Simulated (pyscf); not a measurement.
Addition across a multiple bond or ene-type step: GaH [singlet] + ethylene (H₂C=CH₂) → H₃C–CH₂–Ga [singlet]

Gas phase, singlet surface, charge 0. Bonds broken: Ga1–H2. Bonds formed: Ga1–C3, H2–C4. Optimised with ωB97X-D3(BJ)/def2-SVP in PySCF. MP2 and CC: frozen core, UHF for open shells. ΔMP2 is the change of the MP2 total energy from the triple- to the quadruple-zeta basis.

Transition state (Å):

```xyz
8

Ga    -0.3917     0.2741     1.4688
H     -1.1345     1.5064     0.5287
C     -0.4158    -0.7907    -0.5338
C     -1.0160     0.4040    -0.9358
H     -1.0255    -1.6820    -0.3553
H      0.6409    -0.9776    -0.7494
H     -0.4382     1.1798    -1.4467
H     -2.1013     0.4770    -1.0520
```

One imaginary mode, 673i cm⁻¹; descent along it reached the two sides named, in the forms told below.

| bond | change | reactant side (Å) | saddle | product side |
|---|---|---|---|---|
| Ga1–H2 | breaks | 1.677 | 1.719 | 2.7 |
| Ga1–C3 | forms | 2.7 | 2.268 | 2.032 |
| H2–C4 | forms | 2.589 | 1.837 | 1.112 |

Electronic energies relative to the separated reactants (eV):

```json
[
 {"level": "ωB97X-D3(BJ)/def2-TZVP", "barrier": "-0.26", "reaction energy": "-1.54", "reverse barrier": "1.28"},
 {"level": "PBE/def2-TZVP", "barrier": "-0.49", "reaction energy": "-1.38", "reverse barrier": "0.88"},
 {"level": "r²SCAN/def2-TZVP", "barrier": "-0.53", "reaction energy": "-1.44", "reverse barrier": "0.91"},
 {"level": "B3LYP-D3(BJ)/def2-TZVP", "barrier": "-0.22", "reaction energy": "-1.30", "reverse barrier": "1.08"},
 {"level": "PBE0-D3(BJ)/def2-TZVP", "barrier": "-0.45", "reaction energy": "-1.53", "reverse barrier": "1.08"},
 {"level": "M06-2X/def2-TZVP", "barrier": "-0.23", "reaction energy": "-1.43", "reverse barrier": "1.21"},
 {"level": "ωB97M-D3(BJ)/def2-TZVP", "barrier": "-0.13", "reaction energy": "-1.33", "reverse barrier": "1.20"},
 {"level": "HF/def2-TZVP", "barrier": "0.61", "reaction energy": "-0.98", "reverse barrier": "1.59"},
 {"level": "MP2/def2-QZVPP", "barrier": "-0.41", "reaction energy": "-1.55", "reverse barrier": "1.14"},
 {"level": "CCSD/def2-TZVPP", "barrier": "-0.05", "reaction energy": "-1.33", "reverse barrier": "1.28"},
 {"level": "CCSD(T)/def2-TZVPP", "barrier": "-0.20", "reaction energy": "-1.35", "reverse barrier": "1.15"},
 {"level": "CCSD(T)/def2-TZVPP + ΔMP2(QZVPP)", "barrier": "-0.23", "reaction energy": "-1.38", "reverse barrier": "1.15"}
]
```

With CCSD(T)/def2-TZVPP + ΔMP2(QZVPP) energies and thermal terms (ideal gas, 1 atm, RRHO with modes under 100 cm⁻¹ raised to 100, one conformer, R ln 2 for chiral ones without a mode under 150 cm⁻¹), in eV:

```
T (K)    ΔH‡   ΔG‡     ΔH     ΔG
-----  -----  ----  -----  -----
298    -0.21  0.21  -1.20  -0.83
600    -0.21  0.63  -1.20  -0.45
900    -0.20  1.05  -1.18  -0.08
1200   -0.18  1.47  -1.16  +0.29
```

On the reactant side the descent ends in a bound adduct, 0.42 eV under the separated species and 0.16 eV under the saddle at ωB97X-D3(BJ)/def2-TZVP. On the product side the descent ends in a point that may be a rotor saddle (no frequency run), 0.07 eV over the lowest minimum found and 1.21 eV under the saddle at ωB97X-D3(BJ)/def2-TZVP. At ωB97X-D3(BJ)/def2-TZVP, B3LYP-D3(BJ), PBE0-D3(BJ), M06-2X, ωB97M-D3(BJ)/def2-TZVP, MP2, CCSD, CCSD(T), CCSD(T) the saddle lies under the separated reactants, which points to a path from their complex (located at ωB97X-D3(BJ) alone). At PBE and r²SCAN this geometry lies under the separated reactants too. All levels in the table are single points on the ωB97X-D3(BJ)/def2-SVP geometries, so another level's own saddle and complex may differ. This is the saddle that the search found; another between the same sides may lie lower. The CCSD(T) − MP2 part came from the unnamed code, without density fitting, on the same reference. The frozen core leaves the outer d or s,p core shells of the metals and heavy elements correlated in the MP2 and CC values, and def2-TZVPP describes them poorly, which can shift differences by a few kcal/mol. Elements up to Kr have no core potential and no relativistic terms here.
